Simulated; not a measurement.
Input file:

```yaml
crystal:
  periodic: [false, false, false]
  atoms:
    - {symbol: Si, position_ang: [0.000000, 0.000000, 1.739044]}
    - {symbol: Ga, position_ang: [0.000000, 0.000000, -0.657659]}
    - {symbol: H, position_ang: [0.000000, 1.345603, -1.482210]}
    - {symbol: H, position_ang: [0.000000, -1.345603, -1.482210]}
basis:
  gaussian: {orbitals: cc-pVTZ}
magnetization: {spin_polarized: false, initial_magnetization: 3}
correlation: {method: ccsdt_q, electrons: outside_noble_gas}
```

```sh
$ dft run in.yaml --threads 2 --pin off --events-out ev --progress --plain --max-ram 24576MiB --backend cuda --devices 0, --max-vram 18GiB
```

Output:

```
1265 factors; integrals over basis functions are off by at most 2.3e-7 eV
mean field evaluation 1: about -60225.8378 eV, gradient 9.4e0 eV
mean field evaluation 2: about -60225.8401 eV, gradient 9.4e0 eV
mean field evaluation 4: about -60226.9181 eV, gradient 1.6e0 eV
mean field evaluation 8: about -60226.9988 eV, gradient 2.3e-1 eV
mean field evaluation 16: about -60225.8374 eV, gradient 9.4e0 eV
mean field evaluation 32: about -60223.9957 eV, gradient 4.1e-2 eV
mean field evaluation 64: about -60223.9958 eV, gradient 1.8e-3 eV
mean field -60227.00312512 eV, -2213.3015415192 hartree, gradient 1.7e-6 eV, S^2 3.750000; 1 other end points of the search recorded, 0 dependent functions left out
mean field evaluation 96: about -60227.0378 eV, gradient 1.5e-4 eV
determinant -60227.00312512 eV, -2213.3015415192 hartree, with singles and doubles -60231.83123288 eV, -2213.4789712069 hartree
determinant -60223.99579656 eV, -2213.1910242330 hartree, with singles and doubles -60229.01247539 eV, -2213.3753837796 hartree
19 core orbitals not correlated: weight in the atoms' cores, before any rotation towards them, 0.999 or more for the frozen orbitals, at most 0.001 for the correlated occupied ones
reference -60227.00312512 eV, -2213.3015415192 hartree; 6, 3 occupied and 80, 83 virtual orbitals, 1265 factors
second order -3.85023786 eV of doubles, -0.01864816 eV of singles
cycle   1  -4.46189179 eV  change   -5.9e-1 eV  update   8.1e-2
cycle   2  -4.90387878 eV  change   -4.4e-1 eV  update   4.1e-2
cycle   3  -4.95503839 eV  change   -5.1e-2 eV  update   2.2e-2
cycle   4  -4.95749142 eV  change   -2.5e-3 eV  update   1.4e-2
cycle   5  -4.96966164 eV  change   -1.2e-2 eV  update   4.9e-3
cycle   6  -4.96674897 eV  change    2.9e-3 eV  update   2.3e-3
cycle   7  -4.96544336 eV  change    1.3e-3 eV  update   8.3e-4
cycle   8  -4.96642260 eV  change   -9.8e-4 eV  update   4.4e-4
cycle   9  -4.96675323 eV  change   -3.3e-4 eV  update   1.9e-4
cycle  10  -4.96647270 eV  change    2.8e-4 eV  update   8.4e-5
cycle  11  -4.96652987 eV  change   -5.7e-5 eV  update   3.6e-5
cycle  12  -4.96656347 eV  change   -3.4e-5 eV  update   1.5e-5
cycle  13  -4.96658316 eV  change   -2.0e-5 eV  update   7.0e-6
cycle  14  -4.96658589 eV  change   -2.7e-6 eV  update   2.7e-6
cycle  15  -4.96658310 eV  change    2.8e-6 eV  update   1.2e-6
cycle  16  -4.96658257 eV  change    5.4e-7 eV  update   5.8e-7
perturbative correction -0.00962783 eV, -0.0003538163 hartree
Total energy: -60231.97933552 eV, -2213.4844138783 hartree
```

Ran on 2 threads of AMD EPYC 7R13 with a shared H100 80 GB, shared host: 18 s wall, 0.89 GiB peak host memory.
